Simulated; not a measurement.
Breaking the H1–H2 bond in H2 (multiplicity 1 held). Energies count from the point at 0.744 Å.


Restricted levels (R-, RO-) in cc, def2 and unpolarised 6-31G sets keep to the state of the molecule at rest. Active spaces are followed from rest. Full CI gives the lowest state of the spin. With two correlated electrons CCSD equals full CI. Levels need not reach the same state.

The values were computed with an electronic-structure code (Gaussian basis) for Hartree–Fock, density functionals and correlated methods. Values without a source in brackets are computed.

Energies in kcal/mol.

```csv
R (Å),R-HF/cc-pVDZ,R-CCSDT(Q)/cc-pVDZ,"FIC-MRCISD+Q on CASSCF(2,2)/cc-pVDZ",FCI/cc-pVDZ
0.595,14.8,16.4,16.4,16.4
0.670,3.3,4.1,4.1,4.1
0.744,0.0,0.0,0.0,0.0
0.818,1.9,1.1,1.1,1.1
0.893,7.1,5.4,5.4,5.4
1.004,18.4,15.1,15.2,15.1
1.116,31.8,26.6,26.7,26.6
1.302,55.3,46.0,46.1,46.0
1.488,78.0,63.0,63.1,63.0
1.711,102.6,78.7,78.8,78.7
2.009,130.5,91.8,91.9,91.8
2.381,158.0,99.4,99.4,99.4
2.976,188.7,102.8,102.8,102.8
```

Doubts at one or more of the structures used: a restricted determinant that unrestricted orbitals would lower (R-HF/cc-pVDZ, R-CCSDT(Q)/cc-pVDZ); other coupled-cluster roots lie near (R-CCSDT(Q)/cc-pVDZ); T1 above 0.05 (R-CCSDT(Q)/cc-pVDZ).

The program is a code for electronic structure.
